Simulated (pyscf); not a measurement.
Elimination: H₃C–CH(OH)–ZnH -> H₂C=CH–ZnH + water (H₂O)

Gas phase, singlet surface, charge 0. Bonds broken: C1–H8, C2–O4. Bonds formed: O4–H8. Structures and frequencies: ωB97X-D3(BJ)/def2-SVP in PySCF.

Transition state (Å):

```xyz
10

C      1.1247     1.1612     0.8898
C      0.5594     0.0480     0.1909
Zn    -1.3499    -0.5976     0.6065
O     -1.5137     1.2286     0.0400
H     -2.2579    -1.7867     1.0198
H      1.0799     1.1399     1.9878
H      2.0110     1.6716     0.4857
H      0.1683     1.7287     0.5638
H      0.9088    -0.0045    -0.8570
H     -2.3223     1.4622    -0.4315
```

One imaginary mode, 388i cm⁻¹; descent along it reached the two sides named, in the forms told below.

```tsv
bond	change	reactant side (Å)	saddle	product side
C1–H8	breaks	1.103	1.159	2.7
C2–O4	breaks	1.432	2.390	3.0
O4–H8	forms	2.7	1.831	0.967
```

Electronic energies relative to the reactant's lowest minimum found (kcal/mol):

```csv
level,barrier,reaction energy,reverse barrier
ωB97X-D3(BJ)/def2-TZVP,44.7,+12.5,32.2
PBE/def2-TZVP,43.6,+11.2,32.4
r²SCAN/def2-TZVP,41.5,+11.8,29.6
B3LYP-D3(BJ)/def2-TZVP,43.2,+9.5,33.7
PBE0-D3(BJ)/def2-TZVP,46.7,+13.7,33.0
M06-2X/def2-TZVP,44.3,+11.4,33.0
ωB97M-D3(BJ)/def2-TZVP,43.9,+10.0,33.8
HF/def2-TZVP,42.1,+4.6,37.5
```

With ωB97M-D3(BJ)/def2-TZVP energies and thermal terms (ideal gas, 1 atm, RRHO with modes under 100 cm⁻¹ raised to 100, one conformer, R ln 2 for chiral ones without a mode under 150 cm⁻¹), in kcal/mol:

| T (K) | ΔH‡ | ΔG‡ | ΔH | ΔG |
|---|---|---|---|---|
| 298 | 40.1 | 39.8 | +7.5 | -3.4 |
| 600 | 40.4 | 39.4 | +7.5 | -14.5 |
| 900 | 40.3 | 38.9 | +6.8 | -25.4 |
| 1200 | 40.1 | 38.5 | +5.8 | -36.0 |

The fall of ΔG‡ with temperature comes from the R ln 2 rule: the saddle gets the term, while the reactant, chiral too, doesn't, as its lowest mode lies at 144 cm⁻¹. Treated alike, the two would give a nearly constant ΔG‡.

On the product side the descent ends in an adduct with a O–Zn contact, 9.8 kcal/mol under the separated species and 42.0 kcal/mol under the saddle at ωB97X-D3(BJ)/def2-TZVP. H₃C–CH(OH)–ZnH lies 5.0 kcal/mol over its isomer H₃C–Zn–CH₂–OH (electronic energy, ωB97M-D3(BJ)/def2-TZVP). One saddle was located; it need not be the lowest between these sides. Elements up to Kr have no core potential and no relativistic terms here.
